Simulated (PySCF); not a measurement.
Compound: ethylisocyanate, C3H5NO.
InChI=1S/C3H5NO/c1-2-4-3-5/h2H2,1H3

All values: PBE0/def2-SVPD (PySCF, non-relativistic), on one gas-phase PBE0-D3(BJ)/def2-SVP geometry that isn't relaxed in the solvent. The solvent is an IEF-PCM continuum (van der Waals radii × 1.2), and excitations are vertical TDDFT with non-equilibrium linear response and a frozen core. Only the electrostatic response of the medium enters.

Gas-phase singlets (H = HOMO, L = LUMO):

| state | E (eV) | λ (nm) | f | leading configurations |
| --- | --- | --- | --- | --- |
| S1 | 6.633 | 187 | 0.001 | H→L 64%, H→L+1 29% |
| S2 | 7.246 | 171 | 0.005 | H-1→L 72%, H→L+4 10% |
| S3 | 7.425 | 167 | 0.004 | H→L+1 37%, H→L 31%, H→L+3 11% |
| S4 | 7.800 | 159 | 0.008 | H-1→L+1 44%, H→L+4 19%, H-1→L 11% |
| S5 | 8.046 | 154 | 0.005 | H-1→L+4 60%, H-1→L+2 15% |

Q: What are the lowest 5 singlets in chloroform (ε = 4.711)?

A: 
```json
{"state": "S1", "E (eV)": "6.636", "λ (nm)": "187", "f": "0.001", "leading configurations": "H→L 72%, H→L+1 24%", "change by rank (eV)": "+0.003"}
{"state": "S2", "E (eV)": "7.272", "λ (nm)": "170", "f": "0.010", "leading configurations": "H-1→L 75%, H→L+4 10%", "change by rank (eV)": "+0.026"}
{"state": "S3", "E (eV)": "7.476", "λ (nm)": "166", "f": "0.004", "leading configurations": "H→L+1 54%, H→L 26%, H→L+2 9%", "change by rank (eV)": "+0.051"}
{"state": "S4", "E (eV)": "7.840", "λ (nm)": "158", "f": "0.004", "leading configurations": "H-1→L+1 52%, H→L+4 13%, H-1→L 11%", "change by rank (eV)": "+0.040"}
{"state": "S5", "E (eV)": "8.049", "λ (nm)": "154", "f": "0.006", "leading configurations": "H-1→L+4 53%, H-1→L+2 26%, H-1→L+3 10%", "change by rank (eV)": "+0.003"}
```

Q: How do the frontier levels move from gas to chloroform?

A: 
```tsv
orbital	gas (eV)	solvent (eV)	change (eV)
LUMO+2	1.37	1.40	+0.03
LUMO+1	0.97	1.10	+0.13
LUMO	0.29	0.40	+0.11
HOMO	-8.06	-8.05	+0.01
HOMO-1	-8.35	-8.36	-0.01
HOMO-2	-10.65	-10.36	+0.29
HOMO-3	-11.06	-10.73	+0.33
```

The HOMO–LUMO gap goes from 8.35 to 8.45 eV. Rows go by rank; for LUMO the atom shares or the degeneracy differ between the runs, so the row needn't follow one orbital.

The values belong to the conformer `[CH3:1][CH2:2][N:3]=[C:4]=[O:5]`: C1–C2–N3–C4 -27°.

Of two timed runs behind this (TDDFT PBE0/def2-SVPD; inputs of 10 atoms), the shorter took 10 s of wall time and the longer 12 s, on one thread of Arm Neoverse V2. The hosts were shared, so the times are rough.
